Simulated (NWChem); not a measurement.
# UN12-SX/cc-pVTZ (density fitting with weigend coulomb fitting) run of AlF2 (SMILES [F][Al][F])

Aim: the vertical electron affinity of AlF2 at UN12-SX/cc-pVTZ (density fitting with weigend coulomb fitting), from 2 runs. 

The calculation is run with NWChem 7.3.0.

### 1 The molecule

AlF2 has 3 atoms, charge 0, and is taken as a doublet. As SMILES, `[F][Al][F]`. The coordinates come from a PBE0-D4/def2-TZVP relaxation.

Bond lengths: F1–Al2 1.647 Å, Al2–F3 1.647 Å. Angles: F1–Al2–F3 119.7°.

### 2 Energy and one-electron properties at UN12-SX/cc-pVTZ (density fitting with weigend coulomb fitting)

run.nw

```
start run
memory total 2200 mb

geometry noautoz
F     0.533000   -1.361200    0.136400
Al    0.388700    0.275400    0.245200
F    -0.932500    1.021000   -0.394800
end

basis spherical bse
* library cc-pVTZ
end

basis "cd basis" spherical
* library "weigend coulomb fitting"
end

dft
xc n12-sx
mult 2
grid medium
convergence energy 1e-06
direct
iterations 100
end

property
efield
dipole
electrondensity
esp
mulliken
end

task dft property
```

The run is started by

```
nwchem run.nw > run.out
```

Log:

```text
[...]
 Group name             C2v
[...]
          Wavefunction type:  spin polarized.
          No. of atoms     :     3
          No. of electrons :    31
[...]
          Charge           :     0
          Spin multiplicity:     2
[...]
          AO basis - number of functions:    94
[...]
              XC Information
              --------------
                       N12-SX Method XC Functional
                     Hartree-Fock (Exact) Exchange  0.250
                        N12-SX Exchange Functional  1.000
                      N12-SX Correlation Potential  1.000
[...]
 d= 0,ls=0.0,diis     1   -442.1051541727 -5.32D+02  6.45D-03  4.71D-01     1.7
[...]
 d= 0,ls=0.0,diis    12   -442.2298749961 -8.13D-08  8.96D-07  1.01D-09    16.3
[...]
         Total DFT energy =     -442.229874996059
      One electron energy =     -796.848623660786
           Coulomb energy =      304.015346383357
    Exchange-Corr. energy =      -39.657357158119
 Nuclear repulsion energy =       90.260759439489
[...]
      <S2> =      0.7514 (Exact =     0.7500)
[...]
   Dipole moment        1.7913897020 Debye(s)
             DMX       -0.0000000000 DMXEFC        0.0000000000
             DMY        0.0000000000 DMYEFC        0.0000000000
             DMZ        1.7913897020 DMZEFC        0.0000000000
   -EFC- dipole         0.0000000000 DEBYE(S)
   Total dipole         1.7913897020 DEBYE(S)
[...]
```

It took 17 s on 1 thread of AMD EPYC 9R45 (Zen 5), shared host; peak memory 0.11 GiB.

Atomic charges (e):

```
atom  Mulliken
  F1    -0.346
 Al2    +0.691
  F3    -0.346
```

### 3 The singlet anion at the same level

a.xyz

```xyz
3
AlF2
F      0.533000    -1.361200     0.136400
Al     0.388700     0.275400     0.245200
F     -0.932500     1.021000    -0.394800
```

a.nw

```
start a
title "AlF2"
memory 2200 mb
charge -1

geometry units angstroms noautosym nocenter noautoz
  load format xyz a.xyz
end

basis spherical bse
  F library cc-pVTZ
  Al library cc-pVTZ
end

basis "cd basis" spherical
  F library "weigend coulomb fitting"
  Al library "weigend coulomb fitting"
end

dft
  xc n12-sx
  grid medium
  convergence energy 1e-06
  direct
  iterations 150
end

property
  efield
  dipole
  electrondensity
  esp
  mulliken
end

task dft property
```

The run is started by

```
nwchem a.nw > a.out
```

Log:

```text
[...]
          Wavefunction type:  closed shell.
          No. of atoms     :     3
          No. of electrons :    32
[...]
          Charge           :    -1
          Spin multiplicity:     1
[...]
          AO basis - number of functions:    94
[...]
              XC Information
              --------------
                       N12-SX Method XC Functional
                     Hartree-Fock (Exact) Exchange  0.250
                        N12-SX Exchange Functional  1.000
                      N12-SX Correlation Potential  1.000
[...]
 d= 0,ls=0.0,diis     1   -442.1675371828 -5.32D+02  1.13D-02  2.68D+00     2.7
[...]
 d= 0,ls=0.0,diis     7   -442.2818442107 -9.50D-09  8.37D-07  4.64D-09    16.0
         Total DFT energy =     -442.281844210673
      One electron energy =     -804.618615003596
           Coulomb energy =      311.947990863445
    Exchange-Corr. energy =      -39.871979510330
 Nuclear repulsion energy =       90.260759439807
[...]
   Dipole moment        2.9500803964 Debye(s)
             DMX       -2.0976295486 DMXEFC        0.0000000000
             DMY       -1.5880026836 DMYEFC        0.0000000000
             DMZ       -1.3346055967 DMZEFC        0.0000000000
   -EFC- dipole         0.0000000000 DEBYE(S)
   Total dipole         2.9500803964 DEBYE(S)
[...]
```

Wall time 17 s (1 thread of AMD EPYC 9R45 (Zen 5), shared host); peak memory 0.11 GiB.

Atomic charges (e):

```
atom  Mulliken
  F1    -0.417
 Al2    -0.165
  F3    -0.417
```

### 4 Results

At UN12-SX/cc-pVTZ (density fitting with weigend coulomb fitting):

| quantity | value |
| --- | --- |
| doublet AlF2: total energy | -442.22987 Eh |
| doublet AlF2: dipole moment | 1.79 D |
| doublet AlF2: HOMO energy (highest over α and β) | -6.42 eV |
| doublet AlF2: LUMO energy (lowest over α and β) | -2.89 eV |
| doublet AlF2: ⟨S²⟩ | 0.751 |
| singlet anion: total energy | -442.28184 Eh |
| singlet anion: HOMO energy | 1.20 eV |
| singlet anion: LUMO energy | 4.43 eV |
| singlet anion: HOMO–LUMO gap (to an unbound level, set by the basis) | 3.23 eV |
| vertical electron affinity (to the singlet anion) | 1.414 eV |

What this shows: At fixed nuclei the extra electron is bound by 1.41 eV (136 kJ/mol). Mulliken charges (doublet AlF2) run from -0.35 on F1 to +0.69 on Al2. Mulliken charges (singlet anion) run from -0.42 on F1 to -0.17 on Al2; they depend strongly on the basis. The HOMO (singlet anion) lies at positive energy, 1.20 eV; only total energies tell whether the electron is bound.
